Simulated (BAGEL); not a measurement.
# A workflow on C3O2 (carbon suboxide)

We compute a single-point energy (HF/cc-pVTZ-DK), then a single-point energy (CASSCF(2,2)/cc-pVTZ-DK) of C3O2 (carbon suboxide). 

The results are computed with BAGEL 1.2.2.

### 1 The molecule

The species is C3O2 (5 atoms), meant as a singlet with charge 0. As SMILES, `O=C=C=C=O`. Geometry: relaxed at PBE0-D4/def2-TZVP.

Bond lengths: O1–C2 1.155 Å, C2–C3 1.272 Å, C3–C4 1.272 Å, C4–O5 1.155 Å. Angles: O1–C2–C3 180.0°, C2–C3–C4 179.9°, C3–C4–O5 180.0°.

### 2 The energy at HF/cc-pVTZ-DK (DKH2, density fitting with cc-pvtz-jkfit) (run 1)

Input file calc.json:

```json
{ "bagel" : [

{
  "title" : "molecule",
  "basis" : "cc-pvtz-dk.json",
  "df_basis" : "cc-pvtz-jkfit",
  "angstrom" : true,
  "dkh" : true,
  "geometry" : [
    { "atom" : "O", "xyz" : [    0.309400,   -2.066800,    1.252900 ] },
    { "atom" : "C", "xyz" : [    0.166300,   -1.090000,    0.652600 ] },
    { "atom" : "C", "xyz" : [    0.008600,   -0.014800,   -0.008100 ] },
    { "atom" : "C", "xyz" : [   -0.146600,    1.060500,   -0.669200 ] },
    { "atom" : "O", "xyz" : [   -0.287900,    2.037500,   -1.269700 ] }
  ]
},
{
  "title" : "hf"
},
{
  "title" : "print",
  "file" : "orbitals.molden",
  "orbitals" : true
}

]}
```

The basis set cc-pVTZ-DK is read from a file made from the Basis Set Exchange's data (not shown).

On the command line:

```
BAGEL_NUM_THREADS=1 BAGEL calc.json > calc.out
```

The log of the run:

```text
* using 1 threads per process

  ===============================================================
  ===============================================================

  *** Geometry ***

  { "atom" : "O", "xyz" : [      0.584681,     -3.905686,      2.367638 ] },
  { "atom" : "C", "xyz" : [      0.314261,     -2.059801,      1.233235 ] },
  { "atom" : "C", "xyz" : [      0.016252,     -0.027968,     -0.015307 ] },
  { "atom" : "C", "xyz" : [     -0.277034,      2.004055,     -1.264605 ] },
  { "atom" : "O", "xyz" : [     -0.544052,      3.850317,     -2.399385 ] },

  Number of auxiliary basis functions:      395

  Since a DF basis is specified, we compute 2- and 3-index integrals:
    o Being stored without compression. Storage requirement is 0.071 GB

  Number of basis functions:      150
  Number of electrons      :       34

    * METHOD: MOLECULE                             0.20

  *** RHF ***

  === Nuclear Repulsion ===
   123.0551228106

      * DIIS with orbital gradients will be used.

  === RHF iteration (cc-pvtz-dk.json) ===
      0       -263.29606905          0.01672470           0.09
      1       -263.35700471          0.01641922           0.08
      2       -263.52044122          0.00150252           0.08
      3       -263.52232306          0.00064000           0.08
      4       -263.52263560          0.00007714           0.09
      5       -263.52264487          0.00002950           0.08
      6       -263.52264586          0.00000823           0.08
      7       -263.52264597          0.00000159           0.08
      8       -263.52264597          0.00000071           0.08
      9       -263.52264597          0.00000017           0.07
     10       -263.52264597          0.00000006           0.08
     11       -263.52264597          0.00000002           0.08
     12       -263.52264597          0.00000001           0.08
    * SCF iteration converged.

    * Permanent dipole moment:
           (   -0.000340,     0.000302,    -0.000036) a.u.

    * METHOD: HF                                   1.35

    * METHOD: PRINT                                0.04

  ===============================================================
```

It took 1.7 s on 1 thread of Arm Neoverse V2, shared host; peak memory 0.16 GiB.

### 3 A single-point energy at CASSCF(2,2)/cc-pVTZ-DK (DKH2, density fitting with cc-pvtz-jkfit, 2 states averaged) (run 2)

Input file job.json:

```json
{ "bagel" : [

{
  "title" : "molecule",
  "basis" : "cc-pvtz-dk.json",
  "df_basis" : "cc-pvtz-jkfit",
  "angstrom" : "true",
  "dkh" : "true",
  "geometry" : [
    { "atom" : "O", "xyz" : [       0.309400,      -2.066800,       1.252900 ] },
    { "atom" : "C", "xyz" : [       0.166300,      -1.090000,       0.652600 ] },
    { "atom" : "C", "xyz" : [       0.008600,      -0.014800,      -0.008100 ] },
    { "atom" : "C", "xyz" : [      -0.146600,       1.060500,      -0.669200 ] },
    { "atom" : "O", "xyz" : [      -0.287900,       2.037500,      -1.269700 ] }
  ]
},

{ "title" : "hf", "charge" : 0 },

{ "title" : "casscf", "nstate" : 2, "nact" : 2, "nclosed" : 16, "charge" : 0, "active" : [7, 33], "maxiter" : 200, "natocc" : "true" },

{ "title" : "print", "file" : "orbitals.molden", "orbitals" : "true" }

]}
```

The basis set cc-pVTZ-DK is read from a file made from the Basis Set Exchange's data (not shown).

On the command line:

```
BAGEL_NUM_THREADS=1 BAGEL job.json > job.out
```

The log of the run:

```text
* using 1 threads per process

  ===============================================================
  ===============================================================

  *** Geometry ***

  { "atom" : "O", "xyz" : [      0.584681,     -3.905686,      2.367638 ] },
  { "atom" : "C", "xyz" : [      0.314261,     -2.059801,      1.233235 ] },
  { "atom" : "C", "xyz" : [      0.016252,     -0.027968,     -0.015307 ] },
  { "atom" : "C", "xyz" : [     -0.277034,      2.004055,     -1.264605 ] },
  { "atom" : "O", "xyz" : [     -0.544052,      3.850317,     -2.399385 ] },

  Number of auxiliary basis functions:      395

  Since a DF basis is specified, we compute 2- and 3-index integrals:
    o Being stored without compression. Storage requirement is 0.071 GB

  Number of basis functions:      150
  Number of electrons      :       34

    * METHOD: MOLECULE                             0.20

  *** RHF ***

  === Nuclear Repulsion ===
   123.0551228106

      * DIIS with orbital gradients will be used.

  === RHF iteration (cc-pvtz-dk.json) ===
      0       -263.29606905          0.01672470           0.08
      1       -263.35700471          0.01641922           0.08
      2       -263.52044122          0.00150252           0.08
      3       -263.52232306          0.00064000           0.08
      4       -263.52263560          0.00007714           0.07
      5       -263.52264487          0.00002950           0.08
      6       -263.52264586          0.00000823           0.09
      7       -263.52264597          0.00000159           0.08
      8       -263.52264597          0.00000071           0.08
      9       -263.52264597          0.00000017           0.08
     10       -263.52264597          0.00000006           0.08
     11       -263.52264597          0.00000002           0.08
     12       -263.52264597          0.00000001           0.08
    * SCF iteration converged.

    * Permanent dipole moment:
           (   -0.000340,     0.000302,    -0.000036) a.u.

    * METHOD: HF                                   1.33

  ---------------------------
      CASSCF calculation
  ---------------------------

    ==== Active orbitals : =====
         Orbital 7
         Orbital 33
    ============================

    * nstate   :      2
    * nclosed  :     16
    * nact     :      2
    * nvirt    :    132
  === CASSCF iteration (cc-pvtz-dk.json) ===

    * Using the second-order algorithm

      0  0      -263.52273516     7.40e-03      0.03
      0  1      -261.63294360     0.00e+00      0.03

      1  0      -263.51677496     2.21e-03      1.55
      1  1      -261.67627836     0.00e+00      1.55

      2  0      -263.51705633     4.96e-03      1.34
      2  1      -261.79751593     0.00e+00      1.34

      3  0      -263.51985583     5.71e-03      0.76
      3  1      -261.92744495     0.00e+00      0.76

      4  0      -263.51917378     5.29e-03      0.73
      4  1      -262.11408662     0.00e+00      0.73

      5  0      -263.51807139     4.87e-03      0.64
      5  1      -262.17401128     0.00e+00      0.64

      6  0      -263.51642753     4.66e-03      0.89
      6  1      -262.25374736     0.00e+00      0.89

      7  0      -263.51480117     5.74e-03      0.82
      7  1      -262.42894796     0.00e+00      0.82

      8  0      -263.51484404     5.88e-03      0.64
      8  1      -262.50082240     0.00e+00      0.64

      9  0      -263.51476564     5.82e-03      0.69
      9  1      -262.56733494     0.00e+00      0.69

     10  0      -263.51462727     5.50e-03      0.60
     10  1      -262.64318885     0.00e+00      0.60

     11  0      -263.51442112     4.93e-03      0.92
     11  1      -262.71933937     0.00e+00      0.92

     12  0      -263.51395754     4.17e-03      0.89
     12  1      -262.80532727     0.00e+00      0.89

     13  0      -263.51339255     4.08e-03      0.86
     13  1      -262.92905535     0.00e+00      0.86

     14  0      -263.51438460     3.60e-03      0.85
     14  1      -263.20360126     0.00e+00      0.85

     15  0      -263.51548337     2.00e-03      0.76
     15  1      -263.30876541     0.00e+00      0.76

     16  0      -263.51679904     1.43e-03      0.70
     16  1      -263.34743020     0.00e+00      0.70

     17  0      -263.51776326     8.65e-05      0.83
     17  1      -263.35235413     0.00e+00      0.83

     18  0      -263.51773248     2.10e-07      0.72
     18  1      -263.35239292     0.00e+00      0.72

     19  0      -263.51766206     5.78e-05      0.98
     19  1      -263.35246172     0.00e+00      0.98

     20  0      -263.51773245     9.47e-09      1.01
     20  1      -263.35239295     0.00e+00      1.01

    * Second-order optimization converged. *

     guess   0:   closed 1.                   open ..
     guess   1:   closed ..                   open 11

  === FCI iteration ===

      0  0      -263.51768177     2.37e-03      0.00
      0  1 *    -263.35239295     5.55e-11      0.00

      1  0 *    -263.51773245     1.11e-16      0.00
      1  1 *    -263.35239295     4.37e-16      0.00

     * ci vector, state   0, <S^2> = 0.0000
       2.     0.9999429439

     * ci vector, state   1, <S^2> = 0.0000
       ab    -0.7071067812
       ba    -0.7071067812

    * METHOD: CASSCF                              17.56

    * METHOD: PRINT                                0.04

  ===============================================================
```

Wall time 20 s (1 thread of Arm Neoverse V2, shared host); peak memory 0.16 GiB.

### 4 Results

| quantity | value |
| --- | --- |
| run 1, HF/cc-pVTZ-DK: total energy | -263.52265 Eh |
| run 1, HF/cc-pVTZ-DK: dipole moment | 0.00 D |
| run 1, HF/cc-pVTZ-DK: HOMO energy | -11.09 eV |
| run 1, HF/cc-pVTZ-DK: LUMO energy | 2.05 eV |
| run 1, HF/cc-pVTZ-DK: HOMO–LUMO gap | 13.15 eV |
| run 2, CASSCF(2,2)/cc-pVTZ-DK: energy of the lowest of 2 roots | -263.51773 Eh |
| run 2, CASSCF(2,2)/cc-pVTZ-DK: lowest excitation energy within this active space | 4.50 eV |
